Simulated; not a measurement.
H₂Cl⁺, singlet: reading a ladder of total energies

Geometry: a point of a stretch scan, not a stationary point.

```yaml
atoms:
  - { symbol: Cl, position_ang: [0.0000, -0.0767, 0.0312] }
  - { symbol: H, position_ang: [0.0000, 1.8846, -2.0928] }
  - { symbol: H, position_ang: [0.0000, 0.8122, 0.9939] }
```

Basis 6-31G. Correlated methods freeze the noble-gas cores, which leaves 8 electrons in 12 orbitals. R marks a restricted (for open shells ROHF) determinant.

Full CI is exact within this basis and frozen core; it isn't the basis-set limit.

RHF is unstable: UHF (⟨S²⟩ = 0.90) lies 0.99 eV below the lowest RHF solution. Higher spins weren't run at this geometry and may lie near or lower.

RCCSD has a T1 diagnostic of 0.126 and a largest doubles amplitude of 0.45.

Runs differ by some tens of microhartree through their thresholds, so steps under 0.03 kcal/mol mean nothing.

```json
{"level": "RHF", "total energy (hartree)": "-460.072513"}
{"level": "RMP2", "total energy (hartree)": "-460.138493"}
{"level": "RCCSD*", "total energy (hartree)": "-460.162451"}
{"level": "RCCSD(T)*", "total energy (hartree)": "-460.171210"}
{"level": "RCCSDT", "total energy (hartree)": "-460.166518"}
{"level": "RCCSDT(Q)", "total energy (hartree)": "-460.165805"}
{"level": "RCCSDTQ", "total energy (hartree)": "-460.166237"}
{"level": "full CI", "total energy (hartree)": "-460.166235"}
```

Question: What is the correlation energy at full CI, and what share of it do RMP2 and RCCSD recover?

Answer: E(corr) = -460.166235 − (-460.072513) = -0.093722 hartree = -2.550 eV. RMP2: -0.065980 / -0.093722 = 70.40 %. RCCSD: -0.089938 / -0.093722 = 95.96 %.

Question: By how many kcal/mol does RCCSD(T) miss full CI (1 hartree = 627.509 kcal/mol), and which steps make up the rest?

Answer: -460.171210 − (-460.166235) = -0.004975 hartree = -3.12 kcal/mol. Steps: RCCSDT − RCCSD(T) = 2.94, RCCSDT(Q) − RCCSDT = 0.45, RCCSDTQ − RCCSDT(Q) = -0.27, full CI − RCCSDTQ = 0.00 kcal/mol. With more than one leading determinant such errors change with state and geometry, and needn't cancel in differences.

An asterisk marks runs whose energy the program itself flagged as in doubt.

Timing: 26 timed runs behind this (inputs of 3 atoms) took 0.12 to 15 s of wall time each (median 0.61 s), on one thread of Intel Xeon Platinum 8581C. For example: CCSD(T)/6-31G (2 runs), 0.27 to 0.78 s each; CCSDT(Q)/6-31G (2 runs), 0.42 to 2.3 s each; CCSDTQ/6-31G (2 runs), 1.5 to 15 s each. Launch command: `dft run in.yaml --threads 1 --pin off --events-out ev --progress --plain --max-ram 2393MiB`. Each time covers all that its run computed. The hosts were shared, so the times are rough. The program was a development build.
